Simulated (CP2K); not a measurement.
# Pade/SZV-MOLOPT-SR-GTH (core potential) run of C6H6 (fulvene)

What is the vertical singlet–triplet gap of C6H6 (fulvene) at Pade/SZV-MOLOPT-SR-GTH (core potential)? 

The results are computed with CP2K 2026.2.

1 further run of the same task is left out (set aside as unsound or not needed).

## 1. The structure to begin with

C6H6: 12 atoms, total charge 0, spin state singlet. As SMILES, `C=C1C=CC=C1`. Geometry: relaxed at PBE0-D4/def2-TZVP.

Bond lengths: C1–C2 1.336 Å, C2–C3 1.465 Å, C3–C4 1.346 Å, C4–C5 1.466 Å, C2–C6 1.465 Å, C5–C6 1.346 Å, C1–H7 1.084 Å, C1–H8 1.084 Å, C3–H9 1.081 Å, C4–H10 1.082 Å, C5–H11 1.082 Å, C6–H12 1.081 Å. Some angles: C1–C2–C3 126.8°, C1–C2–C6 126.8°, C3–C2–C6 106.3°, C2–C3–C4 107.8°, C3–C4–C5 109.0°, C4–C5–C6 109.0°, C2–C6–C5 107.8°, C2–C1–H7 121.3°, C2–C1–H8 121.3°, C2–C3–H9 124.6°.

## 2. A single-point energy at Pade/SZV-MOLOPT-SR-GTH (core potential)

File run.inp:

```
&FORCE_EVAL
   METHOD Quickstep
   &DFT
      BASIS_SET_FILE_NAME BASIS_MOLOPT
      POTENTIAL_FILE_NAME GTH_POTENTIALS
      &QS
         METHOD GPW
         EPS_DEFAULT 1.0E-10
      &END QS
      &MGRID
         CUTOFF 400
         REL_CUTOFF 50
         NGRIDS 4
      &END MGRID
      &POISSON
         PERIODIC NONE
         POISSON_SOLVER MULTIPOLE
      &END POISSON
      &SCF
         SCF_GUESS ATOMIC
         EPS_SCF 1.0E-06
         MAX_SCF 80
         ADDED_MOS 5
         &DIAGONALIZATION
            ALGORITHM STANDARD
         &END DIAGONALIZATION
         &MIXING
            METHOD PULAY_MIXING
            ALPHA 0.4
            NBUFFER 8
         &END MIXING
      &END SCF
      &XC
         &XC_FUNCTIONAL PADE
         &END XC_FUNCTIONAL
      &END XC
      ! extra output
      &PRINT
         &MOMENTS
            PERIODIC F
            REFERENCE COM
            MAX_MOMENT 1
         &END MOMENTS
         &MO ON
            ENERGIES T
            OCCUPATION_NUMBERS T
            NDIGITS 6
            &EACH
               QS_SCF 0
            &END EACH
            ADD_LAST NUMERIC
         &END MO
         &HIRSHFELD OFF
         &END HIRSHFELD
      &END PRINT
   &END DFT
   &SUBSYS
      ! box in angstrom
      &CELL
         ABC 10.1 11.4 11.1
         PERIODIC NONE
      &END CELL
      &COORD
         UNIT bohr
         C     -1.5459849    -3.0190265     1.7132257
         C     -0.5100371    -1.0162947     0.5773113
         C      1.2338022     0.8133381     1.7056668
         C      1.8232078     2.5275087    -0.0788016
         C      0.4941634     1.8848128    -2.4239517
         C     -0.8911948    -0.2142949    -2.0441167
         H     -2.8221170    -4.2704031     0.7114819
         H     -1.1440402    -3.4585768     3.6738166
         H      1.8942615     0.7456859     3.6365890
         H      3.0706160     4.1315082     0.1447530
         H      0.6296567     2.9509963    -4.1628777
         H     -2.0870135    -1.1795670    -3.3888459
      &END COORD
      &TOPOLOGY
         &CENTER_COORDINATES
         &END CENTER_COORDINATES
      &END TOPOLOGY
      &KIND C
         BASIS_SET SZV-MOLOPT-SR-GTH-q4
         POTENTIAL GTH-PADE-q4
      &END KIND
      &KIND H
         BASIS_SET SZV-MOLOPT-SR-GTH-q1
         POTENTIAL GTH-PADE-q1
      &END KIND
   &END SUBSYS
&END FORCE_EVAL
&GLOBAL
   PROJECT_NAME run
   RUN_TYPE ENERGY
   PRINT_LEVEL MEDIUM
&END GLOBAL
```

The run is started by

```sh
$ OMP_NUM_THREADS=1 cp2k.psmp -i run.inp -o run.out
```

Log:

```text
CP2K| version string:                                       CP2K version 2026.2
[...]
 GLOBAL| Method name                                                        CP2K
[...]
 GLOBAL| Run type                                                         ENERGY
[...]
 DFT| Spin restricted Kohn-Sham (RKS) calculation                            RKS
 DFT| Multiplicity                                                             1
[...]
 DFT| Charge                                                                   0
[...]
 FUNCTIONAL| PADE:
 QS| Method:                                                                 GPW
[...]
 QS| Density cutoff [a.u.]:                                                200.0
[...]
 QS| Relative density cutoff [a.u.]:                                        25.0
[...]
                             - Atoms:                                         12
[...]
                             - Spherical basis functions:                     30
[...]
 Number of electrons:                                                         30
[...]
     1 NoMix/Diag. 0.40E+00    0.3     1.35801476       -35.6859620412 -3.57E+01
[...]
    16 Pulay/Diag. 0.40E+00    0.6     0.00000087       -37.4772190493 -3.32E-06
  *** SCF run converged in    16 steps ***
[...]
  Overlap energy of the core charge distribution:               0.00000977079241
  Self energy of the core charge distribution:                -86.09683473735292
  Core Hamiltonian energy:                                     28.23557107446855
  Hartree energy:                                              32.81276970778630
  Exchange-correlation energy:                                -12.42873486503922
  Total energy:                                               -37.47721904934487
[...]
                     Mulliken Population Analysis
 #  Atom  Element  Kind  Atomic population                           Net charge
       1     C        1          4.200871                             -0.200871
       2     C        1          4.007810                             -0.007810
       3     C        1          4.135266                             -0.135266
       4     C        1          4.125939                             -0.125939
       5     C        1          4.126013                             -0.126013
       6     C        1          4.135211                             -0.135211
       7     H        2          0.868665                              0.131335
       8     H        2          0.868896                              0.131104
       9     H        2          0.884233                              0.115767
      10     H        2          0.881392                              0.118608
      11     H        2          0.881574                              0.118426
      12     H        2          0.884130                              0.115870
[...]
  Dipole moment [Debye]
    X= -0.3364791E+00 Y= -0.6492922E+00 Z=  0.3676503E+00  Total=      0.8185141
 ENERGY| Total FORCE_EVAL ( QS ) energy [hartree]            -37.477219049344868
[...]
```

Run time: 11 s. Hardware: 1 thread of Arm Neoverse V2, shared host; peak memory 1.5 GiB.

## 3. The triplet

File gas.inp:

```
&global
   project gas
   run_type ENERGY
   print_level MEDIUM
&end

&force_eval
   method QS
   &dft
      basis_set_file_name BASIS_MOLOPT
      potential_file_name GTH_POTENTIALS
      charge 0
      multiplicity 3
      lsd T
      &qs
         method GPW
         eps_default 1.0E-10
      &end
      &mgrid
         cutoff 400
         rel_cutoff 50
         ngrids 4
      &end
      &poisson
         periodic NONE
         poisson_solver MULTIPOLE
      &end
      &scf
         scf_guess ATOMIC
         eps_scf 1.0E-06
         max_scf 50
         &ot ON
            minimizer CG
            preconditioner FULL_ALL
         &end
         &outer_scf
            eps_scf 1.0E-06
            max_scf 8
         &end
      &end
      &xc
         &xc_functional PADE
         &end
      &end
      &print
         &moments
            periodic F
            reference COM
            max_moment 1
         &end
         &mo_cubes
            nlumo 3
            nhomo -1
            write_cube F
         &end
         &hirshfeld OFF
         &end
      &end
   &end
   &subsys
      &cell
         abc [angstrom] 10.1 11.4 11.1
         periodic NONE
      &end
      &coord
         SCALED T
         C    0.41249010   0.36308333   0.59333333
         C    0.46676733   0.45604825   0.53918018
         C    0.55813366   0.54097807   0.59297297
         C    0.58901485   0.62054825   0.50790090
         C    0.51938119   0.59071491   0.39609910
         C    0.44679703   0.49327632   0.41420721
         H    0.34562871   0.30499561   0.54557658
         H    0.43354950   0.34267982   0.68680180
         H    0.59273762   0.53783772   0.68502703
         H    0.65437129   0.69500439   0.51855856
         H    0.52648020   0.64020614   0.31319820
         H    0.38414356   0.44846930   0.35009910
      &end
      &kind C
         basis_set SZV-MOLOPT-SR-GTH-q4
         potential GTH-PADE-q4
      &end
      &kind H
         basis_set SZV-MOLOPT-SR-GTH-q1
         potential GTH-PADE-q1
      &end
   &end
&end
```

The run is started by

```sh
$ OMP_NUM_THREADS=1 cp2k.psmp -i gas.inp -o gas.out
```

Log:

```text
CP2K| version string:                                       CP2K version 2026.2
[...]
 GLOBAL| Method name                                                        CP2K
[...]
 GLOBAL| Run type                                                         ENERGY
[...]
 DFT| Spin unrestricted (spin-polarized) Kohn-Sham calculation               UKS
 DFT| Multiplicity                                                             3
[...]
 DFT| Charge                                                                   0
[...]
 FUNCTIONAL| PADE:
 QS| Method:                                                                 GPW
[...]
 QS| Density cutoff [a.u.]:                                                200.0
[...]
 QS| Relative density cutoff [a.u.]:                                        25.0
[...]
                             - Atoms:                                         12
[...]
                             - Spherical basis functions:                     30
[...]
 Number of electrons:                                                         16
[...]
     1 OT CG       0.15E+00    0.7     0.13351238       -34.7979775670 -3.48E+01
[...]
     6 OT CG       0.22E+00    1.0     0.00000044       -37.3705573442 -1.33E-10
  *** SCF run converged in     6 steps ***
[...]
  Overlap energy of the core charge distribution:               0.00000977078838
  Self energy of the core charge distribution:                -86.09683473735292
  Core Hamiltonian energy:                                     28.50521045465707
  Hartree energy:                                              32.69465646056997
  Exchange-correlation energy:                                -12.47359929290409
  Total energy:                                               -37.37055734424158
[...]
                     Mulliken Population Analysis
 #  Atom  Element  Kind  Atomic population (alpha,beta) Net charge  Spin moment
       1     C        1         2.406939     1.853978    -0.260917     0.552961
       2     C        1         1.950254     2.093812    -0.044065    -0.143558
       3     C        1         2.346260     1.733666    -0.079926     0.612593
       4     C        1         2.181438     1.939754    -0.121192     0.241684
       5     C        1         2.181362     1.939948    -0.121311     0.241414
       6     C        1         2.346198     1.733750    -0.079947     0.612448
       7     H        2         0.437120     0.459779     0.103102    -0.022659
       8     H        2         0.437218     0.459880     0.102902    -0.022662
       9     H        2         0.422972     0.448340     0.128688    -0.025368
      10     H        2         0.433604     0.444354     0.122042    -0.010750
      11     H        2         0.433697     0.444436     0.121867    -0.010739
      12     H        2         0.422939     0.448303     0.128758    -0.025364
[...]
  Dipole moment [Debye]
    X=  0.3788873E+00 Y=  0.7308202E+00 Z= -0.4147396E+00  Total=      0.9217715
[...]
 HOMO - LUMO gap [eV] :    0.609861
 ENERGY| Total FORCE_EVAL ( QS ) energy [hartree]            -37.370557344241583
[...]
```

Wall time 87 s (1 thread of Arm Neoverse V2, shared host); peak memory 0.96 GiB.

## 4. Summary of results

At Pade/SZV-MOLOPT-SR-GTH (core potential):

| quantity | value |
| --- | --- |
| singlet: total energy | -37.47722 Eh |
| singlet: dipole moment | 0.82 D |
| singlet: HOMO energy | -4.54 eV |
| singlet: LUMO energy | -1.53 eV |
| singlet: HOMO–LUMO gap | 3.00 eV |
| triplet: total energy | -37.37056 Eh |
| triplet: dipole moment | 0.92 D |
| triplet: HOMO energy (highest over α and β) | -1.78 eV |
| triplet: ⟨S²⟩ | 2.009 |
| vertical energy of the triplet above the singlet | 2.902 eV |

At this shape the triplet lies 2.90 eV (67 kcal/mol) above the singlet. In a minimal basis such a difference can be off by several eV, whatever the method.
